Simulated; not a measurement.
Program: an electronic-structure code.

Input file:

```yaml
crystal:
  periodic: [false, false, false]
  atoms:
    - { symbol: C, position_ang: [-1.34219, -0.753718, -0.877506] }
    - { symbol: C, position_ang: [-0.803139, 0.150838, -0.228039] }
    - { symbol: "N", position_ang: [-0.309408, 1.114071, 0.708566] }
    - { symbol: H, position_ang: [-1.664146, -1.6183, -1.390031] }
    - { symbol: H, position_ang: [-0.796894, 1.237993, 1.643174] }
    - { symbol: H, position_ang: [0.703597, 0.817477, 0.988759] }
    - { symbol: H, position_ang: [-0.264562, 2.059933, 0.237563] }
total_charge: 1
basis:
  gaussian: { orbitals: STO-3G }
hamiltonian:
  xc: pbe
  dispersion: d4
md:
  timestep: 0.5
  n_steps: 25
  ensemble: nve
  temperature: 400.0
  initial_velocities: maxwell_boltzmann
  seed: 511516
  friction: 0.01
  masses: [{ species: H, mass: 10.0 }]
scf:
  lower_state_search: "off"
```

Command:

```bash
$ dft run input.yaml --threads 1 --pin off --max-ram 2048MiB --backend cpu --events-out ev --progress --plain --runs-dir out
```

Task: Does this input run?

Result: The input was rejected before any iteration.

```
Error: invalid value for `md.friction`: only applies to ensemble: nvt_langevin or npt_langevin — drop it or switch ensemble
```

The PBE-D4/STO-3G dynamics run behind this (7 atoms in its input) lasted 0.02 s of wall time on one thread of Arm Neoverse V2. The host was shared with other jobs. The program was a development build.
